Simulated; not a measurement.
Program: an electronic-structure code.

Input:

```yaml
crystal:
  periodic: [false, false, false]
  atoms:
    - { symbol: B, position_ang: [0.073459, -0.31284, 0.305376] }
    - { symbol: "N", position_ang: [0.086064, -0.373159, 1.701623] }
    - { symbol: H, position_ang: [-0.735879, -0.555267, 2.259448] }
    - { symbol: H, position_ang: [0.938553, -0.35572, 2.24281] }
    - { symbol: H, position_ang: [1.108592, -0.186925, -0.280661] }
    - { symbol: H, position_ang: [-0.980679, -0.406957, -0.259844] }
    - { symbol: O, position_ang: [-0.433631, 2.578065, 0.596853] }
    - { symbol: H, position_ang: [-1.280749, 2.340834, 0.199805] }
    - { symbol: H, position_ang: [-0.285331, 1.871669, 1.242391] }
basis:
  gaussian: { orbitals: "6-31G*" }
hamiltonian:
  xc: pbe0
  dispersion: d4
neb:
  order_check: false
  images: 1
  f_tol: 0.05
  max_iterations: 8
  climbing: true
  final_atoms:
    - { symbol: B, position_ang: [-0.1003355, 0.4882511, 0.15230701] }
    - { symbol: "N", position_ang: [0.09200947, 0.15215915, 1.80922106] }
    - { symbol: H, position_ang: [-0.79937995, 0.14535631, 2.30190482] }
    - { symbol: H, position_ang: [0.56074184, -0.73737768, 1.97119345] }
    - { symbol: H, position_ang: [1.04206705, 0.35531205, -0.25010381] }
    - { symbol: H, position_ang: [-0.87248389, -0.38465917, -0.21600169] }
    - { symbol: O, position_ang: [-0.57477617, 1.83786012, 0.10950769] }
    - { symbol: H, position_ang: [-1.51648637, 1.84636572, -0.0823223] }
  initial_path: idpp
```

Run as:

```bash
$ dft run input.yaml --threads 1 --pin off --max-ram 2048MiB --backend cpu --events-out ev --progress --plain --runs-dir out
```

Q: Does this input run?

A: The program refused the input.

```
Error: invalid value for `neb.final_atoms`: lists 8 atoms but crystal.atoms has 9 — the final endpoint must contain the same atoms in the same order
```

The PBE0-D4/6-31G* path search behind this (9 atoms in its input) lasted 0.03 s of wall time on one thread of Arm Neoverse V1. The host was shared, and the program was a development build.
